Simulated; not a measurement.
One composition, many first guesses: HO2, drawn as [O]O. Multiplicity 2 throughout.

Atoms are numbered as in this geometry, which each start damages in one way:

```xyz
3

O     -0.1434     0.4284     0.0288
O      1.0048    -0.1872    -0.0032
H     -0.8614    -0.2412    -0.0256
```
Charge 0, spin multiplicity 2.

Method: frozen-core MP2/def2-TZVP, unrestricted.

```tsv
	start	first stationary point	final structure	point group	ΔE (kcal/mol)
A	bond O1-H3 stretched by 1.4 A	very flat minimum	separated O2 + H (closest contact O···H 3.8 Å)	Cs	41.0
B	all coordinates scaled by 0.88	minimum	same bonds	Cs	0.0
C	all coordinates scaled by 1.25	minimum	same bonds	Cs	0.0
D	bond O1-O2 stretched by 0.9 A	minimum	same bonds	Cs	0.0
```

ΔE is the electronic energy of the final structure above the lowest one found. Bonds are judged by distance (1.2 times the sum of covalent radii, 1.32 for bridging hydrogen, 1.5 where pieces are held stiffly; atoms across a flat four-ring of two O, N, S or halogen bridges, and doubly bridged s-block atoms, are not joined). These are local relaxations, not a global search.
A: <S²> of the reference determinant is 1.80 against 0.75 for a pure state, so the energy is that of a mixture of spin states.
A: Which piece holds the spin is not read from the run.
A: Distances between the pieces and their soft modes are only loosely converged.
